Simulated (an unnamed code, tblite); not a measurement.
Polycrystal shear modulus (GPa) of solids drawn from the class of tetrahedrally bonded semiconductors and semimetals, at two levels: GFN2-xTB tight binding with its D4 term, in tblite, supercell at the zone centre, Fermi filling at 1000 K (free energies), no spin polarisation (tblite), and PBE (PAW; the unnamed code).

```tsv
solid	GFN2-xTB	PBE	shift (%)
zinc-blende GaAs	14.8	40.7	+175
zinc-blende AgI (metastable phase)	8.62	6.20	-28
zinc-blende BAs	95.7	126	+32
zinc-blende CuI	12.2	15.2	+25
2H-SiC	114	184	+61
wurtzite BN (high-pressure phase)	346	382	+10.4
```

The shifts run from -28 % to +175 %, with a median of +28 %.

Over all 6 rows PBE is the larger in 5.

The unnamed code's runs of these crystals have no spin polarisation.

Spin–orbit coupling is left out, also for the solids with elements from indium on (zinc-blende AgI, zinc-blende CuI); its size isn't shown.

Each level is taken at its own relaxed cell, except zinc-blende CuI under GFN2-xTB, whose cell was not relaxed at that level, so its shift also holds the effect of the different cell. Caveats: the method was fitted mainly to molecules (GFN2-xTB: zinc-blende GaAs, zinc-blende AgI, zinc-blende BAs, zinc-blende CuI, 2H-SiC, wurtzite BN); the run uses a supercell at the zone centre in place of a k mesh (GFN2-xTB: zinc-blende GaAs, zinc-blende AgI, zinc-blende BAs, zinc-blende CuI, 2H-SiC, wurtzite BN). The unnamed code's density-functional and Hartree–Fock values are scalar-relativistic unless marked +SOC, with PAW data made under PBE.
